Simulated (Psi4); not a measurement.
# CCSD(T)/3-21G (intrafrag hess schlegel) run of HOF (hypofluorous acid)

Aim: a geometry optimisation of HOF (hypofluorous acid). 

Program for the calculation: Psi4 1.11.

1 further run of the same task is left out (set aside as unsound or not needed).

## 1. The structure to begin with

HOF: 3 atoms, total charge 0, spin state singlet. As SMILES, `OF`. The coordinates come from a GFN2-xTB relaxation. The run starts from this shape.

Bond lengths: O1–F2 1.386 Å, O1–H3 0.971 Å. Angles: F2–O1–H3 102.3°.

## 2. A geometry optimisation at CCSD(T)/3-21G (intrafrag hess schlegel)

fho.in reads:

```
memory 1.6 GB

molecule {
  0 1
  O      0.78315920    -0.37254061     0.39457481
  F     -0.40062194     1.92835213    -0.00910848
  H     -0.38253726    -1.55581152    -0.38546633
  units bohr
  symmetry c1
}

set {
  scf_type pk
  geom_maxiter 40
  intrafrag_hess schlegel
  opt_coordinates both
}

e_tot, wfn = opt("ccsd(t)/3-21G", return_wfn=True)
```

Run with:

```
$ psi4 -i fho.in -o fho.out -n 1
```

fho.out:

```text
[...]
  Running in c1 symmetry.
[...]
  Nuclear repulsion =   34.420598101534345
[...]
  Multiplicity = 1
[...]
  Nalpha       = 9
  Nbeta        = 9
[...]
    Number of basis functions: 20
[...]
   @RHF iter   1:  -173.77225293184878   -6.50027e-01   1.00865e-02 ADIIS/DIIS
[...]
      * MP2 total energy                      = -174.041404822130744
[...]
      * CCSD total energy                     = -174.049536426591743
[...]
      * CCSD(T) total energy                  = -174.067546390973490
[...]
   @RHF iter  14:  -173.79419060029139    8.52651e-14   9.19826e-11 DIIS
[...]
    Orbital Energies [Eh]
    ---------------------
    Doubly Occupied:
       1A    -26.192985     2A    -20.591147     3A     -1.577940
       4A     -1.301840     5A     -0.719737     6A     -0.673473
       7A     -0.623863     8A     -0.578143     9A     -0.536415
[...]
  @RHF Final Energy:  -173.79419060029139
   => Energetics <=
    Nuclear Repulsion Energy =             31.6477901874658620
    One-Electron Energy =                -305.2928748265998138
    Two-Electron Energy =                  99.8508940388425401
    Total Energy =                       -173.7941906002913868
[...]
 Multipole Moments:
 ------------------------------------------------------------------------------------
     Multipole            Electronic (a.u.)      Nuclear  (a.u.)        Total (a.u.)
 ------------------------------------------------------------------------------------
 L = 1.  Multiply by 2.5417464519 to convert [e a0] to [Debye]
 Dipole X            :         -0.6695365            0.1415530           -0.5279835
 Dipole Y            :          0.7295552           -1.5676507           -0.8380955
 Dipole Z            :         -0.0000000            0.0000000            0.0000000
 Magnitude           :                                                    0.9905406
[...]
      * MP2 total energy                      = -174.051257406333406
[...]
      * CCSD total energy                     = -174.061167316382381
[...]
      * CCSD(T) total energy                  = -174.067545660676558
[...]
    Final optimized geometry and variables:
    Molecular point group: c1
    Full point group: Cs
    Geometry (in Bohr), charge = 0, multiplicity = 1:
    O            0.801377904489    -1.281721303855     0.000000000000
    F           -0.613144353476     1.230494827336    -0.000000000000
    H           -0.751074390736    -2.385799261194     0.000000000000
    Psi4 run time: 0:00:30.76
[...]
```

Standard output:

```text
Optimizer: Optimization complete!
```

Wall time 32 s (1 thread of Intel Xeon 6975P-C (Granite Rapids), shared host); peak memory 0.2 GiB.

The path in brief:

```csv
step,energy from the first frame kept (eV),largest force (eV/Å)
0,0.0000,5.5427
1,-0.3347,1.4302
2,-0.3643,0.3926
3,-0.3667,0.1303
4,-0.3670,0.0473
5,-0.3670,0.0165
```

After the run. Bond lengths: O1–H3 1.008 Å. A long bond or contact: O1–F2 1.526 Å.

## 3. Outcome

Level: CCSD(T)/3-21G (intrafrag hess schlegel).

```
               quantity          value
total energy at the end  -174.06755 Eh
     correlation energy     -273.3 mEh
         (T) correction      -6.37 mEh
```

At the final geometry: Bond lengths: O1–H3 1.008 Å. A long bond or contact: O1–F2 1.526 Å. The optimisation took 6 steps and changed the energy by -0.367 eV. The triples make up 2.3 % of the correlation energy.
